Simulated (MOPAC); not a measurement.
MOPAC input (AM1):

```
AM1 FORCE THERMO(298,298) PRECISE LET CHARGE=-1 GEO-OK AUX(PRECISION=9) THREADS=1
CH3

C    -0.03498911 1   -0.03396527 1   -0.03489144 1
H    -0.47990888 1   -0.47656551 1    0.84268736 1
H     0.84133626 1   -0.48006717 1   -0.47877864 1
H    -0.46582506 1    0.85529119 1   -0.46801193 1
```

From the last part of the output:

```
     H    4   5.184303   0.578426   0.578426   5.925312

          HEAT OF FORMATION =      57.710353 KCALS/MOLE

          ZERO POINT ENERGY      18.392 KCAL/MOL

           NORMAL COORDINATE ANALYSIS (Total motion = 1 Angstrom)

   Root No.       1         2         3         4         5         6

                 1 A2"     1 E'      1 E'      2 E'      2 E'      1 A1'

                 338.1    1375.9    1375.9    3242.0    3242.0    3291.7

           1   -0.0000   -0.0177   -0.0557   -0.0547   -0.0127    0.0000
           2   -0.0000   -0.0569    0.0174    0.0125   -0.0556    0.0000
           3   -0.0774    0.0000    0.0000    0.0000    0.0000   -0.0000
           4    0.0001   -0.0055   -0.0173    0.4693    0.1094    0.3333
           5    0.0002    0.4694   -0.1432    0.0080   -0.0356    0.0000
           6    0.3075   -0.0002    0.0002   -0.0000    0.0000   -0.0001
           7    0.0001    0.3191    0.2765    0.1411   -0.2009   -0.1667
           8    0.0002    0.1698    0.1750   -0.2971    0.2982    0.2887
           9    0.3075   -0.0001   -0.0003    0.0000    0.0000   -0.0001
          10    0.0001   -0.1027    0.4052    0.0410    0.2434   -0.1667
          11    0.0002    0.0385   -0.2385    0.1397    0.4001   -0.2887
          12    0.3075   -0.0001   -0.0000   -0.0001   -0.0004    0.0002

           MASS-WEIGHTED COORDINATE ANALYSIS (NORMAL COORDINATES)

   Root No.       1         2         3         4         5         6

                 1 A2"     1 E'      1 E'      2 E'      2 E'      1 A1'

                 338.1    1375.9    1375.9    3242.0    3242.0    3291.7

           1   -0.0001   -0.1040   -0.3057   -0.3019   -0.0752    0.0000
           2   -0.0002   -0.3057    0.1040    0.0752   -0.3019    0.0000
           3   -0.4485    0.0002    0.0000    0.0001    0.0002   -0.0000
           4    0.0002   -0.0093   -0.0275    0.7509    0.1871    0.5774
           5    0.0003    0.7311   -0.2486    0.0139   -0.0560    0.0000
           6    0.5160   -0.0003    0.0004   -0.0000    0.0000   -0.0002
           7    0.0002    0.5126    0.4298    0.2328   -0.3131   -0.2887
           8    0.0003    0.2739    0.2733   -0.4862    0.4621    0.5000
           9    0.5160   -0.0002   -0.0004    0.0000    0.0000   -0.0002
          10    0.0002   -0.1444    0.6531    0.0587    0.3857   -0.2887
          11    0.0003    0.0505   -0.3836    0.2125    0.6362   -0.5000
          12    0.5160   -0.0002   -0.0000   -0.0002   -0.0007    0.0003

          DESCRIPTION OF VIBRATIONS

 VIBRATION          1    1A2"        ATOM PAIR     ENERGY CONTRIBUTION    RADIAL
 FREQUENCY           338.13         C 1 -- H 3         +33.3% ( 46.6%)      0.0%
 TRANSITION DIPOLE   2.1441         C 1 -- H 4         +33.3% ( 46.6%)      0.0%
 TRAVEL (Ang.)       0.5337         C 1 -- H 2         +33.3% ( 46.6%)      0.0%
 REDUCED MASS        0.7002
 EFFECTIVE MASS      2.2471
 FORCE CONSTANT      0.0472

 VIBRATION          3    1E'         ATOM PAIR     ENERGY CONTRIBUTION    RADIAL
 FREQUENCY          1375.94         C 1 -- H 4         +59.0% ( 70.0%)      0.3%
 TRANSITION DIPOLE   0.1231         C 1 -- H 3         +29.7% ( 49.7%)      8.6%
 TRAVEL (Ang.)       0.3029         C 1 -- H 2         +11.3% ( 30.7%)     38.4%
 REDUCED MASS        0.5342
 EFFECTIVE MASS      1.9290
 FORCE CONSTANT      0.5959

 VIBRATION          5    2E'         ATOM PAIR     ENERGY CONTRIBUTION    RADIAL
 FREQUENCY          3241.99         C 1 -- H 4         +60.7% ( 79.9%)     99.6%
 TRANSITION DIPOLE   0.6593         C 1 -- H 3         +34.5% ( 60.2%)     95.2%
 TRAVEL (Ang.)       0.1999         C 1 -- H 2          +4.8% ( 22.4%)     53.2%
 REDUCED MASS        0.5207
 EFFECTIVE MASS      1.5544
 FORCE CONSTANT      3.2244

 VIBRATION          6    1A1'        ATOM PAIR     ENERGY CONTRIBUTION    RADIAL
 FREQUENCY          3291.69         C 1 -- H 4         +33.3% ( 55.2%)    100.0%
 TRANSITION DIPOLE   0.0000         C 1 -- H 3         +33.3% ( 55.2%)    100.0%
 TRAVEL (Ang.)       0.2469         C 1 -- H 2         +33.3% ( 55.2%)    100.0%
 REDUCED MASS        0.3360
 EFFECTIVE MASS      1.0079
 FORCE CONSTANT      2.1448

      SYMMETRY NUMBER FOR POINT-GROUP D3h =  6

          SYSTEM IS A GROUND STATE

 CH3

          MOLECULE IS NOT LINEAR

          THERE ARE  6 GENUINE VIBRATIONS IN THIS SYSTEM
          THIS THERMODYNAMICS CALCULATION IS LIMITED TO
          MOLECULES WHICH HAVE NO INTERNAL ROTATIONS

                    CALCULATED THERMODYNAMIC PROPERTIES
                                          *
   TEMP. (K)   PARTITION FUNCTION   H.O.F.    ENTHALPY  HEAT CAPACITY ENTROPY
                                   KCAL/MOL   CAL/MOLE    CAL/K/MOL  CAL/K/MOL

 298.00  VIB.     0.1246D+01                   245.1045     1.8283     1.2598
         ROT.     0.4200D+02                   888.2803     2.9808    10.4084
         INT.     0.5234D+02                  1133.3848     4.8091    11.6682
         TRA.     0.5636D+26                  1480.4672     4.9680    34.0677
         TOT.                       57.710    2613.8520     9.7771    45.7359

   *: NOTE: HEATS OF FORMATION ARE RELATIVE TO THE
            ELEMENTS IN THEIR STANDARD STATE AT 298K
              (=  Standard Enthalpy of Formation).

            Hvib:  Zero-point energy is not included.
                   frequencies of less than zero cm-1 are not included.
            Hrot = (3/2)RT
            Htra = (3/2)RT + pV = (5/2)RT

            Heat capacity is Cp, not Cv

          For more information, see: HTTP://OpenMOPAC.net/Manual/thermochemistry.html

           FORCE CONSTANT IN CARTESIAN COORDINATES (Millidynes/A)

    ATOM   CHEMICAL       X               Y               Z
   NUMBER   SYMBOL  FORCE CONSTANT  FORCE CONSTANT  FORCE CONSTANT

      1       C        8.599180        8.599178        0.162720
      2       H        5.883068        0.690592        0.017675
      3       H        1.988717        4.584943        0.017675
      4       H        1.988706        4.584953        0.017676

 **********************
 *                    *
 * JOB ENDED NORMALLY *
 *                    *
 **********************

 == MOPAC DONE ==
```

The dipole moment of an ion depends on the origin.
